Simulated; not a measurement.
# What each rung costs, and what it gives

The pair of OH⁻ (SMILES [OH-], atoms 1–2) and C₃H₆ (SMILES C1CC1, atoms 3–11), both closed shells, in one local arrangement (a lower one may exist), relaxed at PBE0-D4/def2-TZVPD:

| atom | x (Å) | y (Å) | z (Å) |
| --- | --- | --- | --- |
| O1 | 0.6321 | -0.6683 | -2.5041 |
| H2 | -0.0248 | -0.5621 | -3.1992 |
| C3 | 0.3557 | -0.4585 | 1.0932 |
| C4 | 0.3777 | 0.6681 | 0.1068 |
| C5 | -0.9222 | 0.2302 | 0.7102 |
| H6 | 0.5350 | -1.4481 | 0.6887 |
| H7 | 0.7319 | -0.2964 | 2.0996 |
| H8 | 0.5322 | 0.3639 | -0.9504 |
| H9 | 0.7867 | 1.6173 | 0.4439 |
| H10 | -1.4023 | 0.8539 | 1.4591 |
| H11 | -1.6019 | -0.3002 | 0.0521 |

Interaction energies are counterpoise-corrected; the time is that of the whole pair.

Program: an electronic-structure code. Basis: as named in each row. Cores are frozen in the correlated methods. B3LYP uses VWN-RPA correlation. Extrapolation: Hartree–Fock as exp(−7.88 √X), correlation as X^−2.97.

Times are rough, for one single point on 4 threads of a shared host (Arm Neoverse V2).

The estimate by CCSD(T) at an estimated basis limit (MP2 extrapolated from triple and quadruple zeta, plus CCSD(T) − MP2 in triple zeta) is -0.445 eV.

```json
{"method": "HF", "basis": "STO-3G", "time (s)": "under 1", "interaction energy (eV)": "-0.287", "method less estimate": "0.158"}
{"method": "SPW92", "basis": "def2-SVP", "time (s)": "under 1", "interaction energy (eV)": "-0.746", "method less estimate": "-0.301"}
{"method": "B3LYP-D4", "basis": "6-31G", "time (s)": "under 1", "interaction energy (eV)": "-0.638", "method less estimate": "-0.193"}
{"method": "PBE-D4", "basis": "STO-3G", "time (s)": "under 1", "interaction energy (eV)": "0.039", "method less estimate": "0.484"}
{"method": "PBE-D4", "basis": "def2-SVP", "time (s)": "under 1", "interaction energy (eV)": "-0.587", "method less estimate": "-0.142"}
{"method": "PBE0-D4", "basis": "def2-SVP", "time (s)": "under 1", "interaction energy (eV)": "-0.602", "method less estimate": "-0.157"}
{"method": "PBE-D4", "basis": "def2-TZVPPD", "time (s)": "2", "interaction energy (eV)": "-0.494", "method less estimate": "-0.048"}
{"method": "revPBE-D4", "basis": "def2-TZVPPD", "time (s)": "2", "interaction energy (eV)": "-0.481", "method less estimate": "-0.036"}
{"method": "BLYP-D4", "basis": "def2-TZVPPD", "time (s)": "2", "interaction energy (eV)": "-0.454", "method less estimate": "-0.009"}
{"method": "wB97M-V", "basis": "def2-SVP", "time (s)": "2", "interaction energy (eV)": "-0.526", "method less estimate": "-0.081"}
{"method": "PBE0-D4", "basis": "def2-TZVPPD", "time (s)": "2", "interaction energy (eV)": "-0.490", "method less estimate": "-0.045"}
{"method": "B3LYP-D4", "basis": "def2-TZVPPD", "time (s)": "2", "interaction energy (eV)": "-0.465", "method less estimate": "-0.020"}
{"method": "HSE06-D4", "basis": "def2-TZVPPD", "time (s)": "2", "interaction energy (eV)": "-0.490", "method less estimate": "-0.045"}
{"method": "CCSD(T)", "basis": "def2-SVP", "time (s)": "3", "interaction energy (eV)": "-0.404", "method less estimate": "0.041"}
{"method": "r2SCAN-D4", "basis": "def2-TZVPPD", "time (s)": "4", "interaction energy (eV)": "-0.479", "method less estimate": "-0.034"}
{"method": "wB97X-V", "basis": "def2-TZVPPD", "time (s)": "6", "interaction energy (eV)": "-0.436", "method less estimate": "0.009"}
{"method": "wB97M-V", "basis": "def2-TZVPPD", "time (s)": "8", "interaction energy (eV)": "-0.447", "method less estimate": "-0.002"}
{"method": "B2PLYP", "basis": "def2-TZVPPD", "time (s)": "8", "interaction energy (eV)": "-0.395", "method less estimate": "0.050"}
{"method": "B97M-V", "basis": "def2-TZVPPD", "time (s)": "8", "interaction energy (eV)": "-0.448", "method less estimate": "-0.003"}
{"method": "MP2", "basis": "def2-QZVPPD", "time (s)": "22", "interaction energy (eV)": "-0.423", "method less estimate": "0.022"}
{"method": "CCSD(T)", "basis": "def2-TZVPPD", "time (s)": "150", "interaction energy (eV)": "-0.418", "method less estimate": "0.027"}
```

The T1 diagnostic stays at or below 0.026.
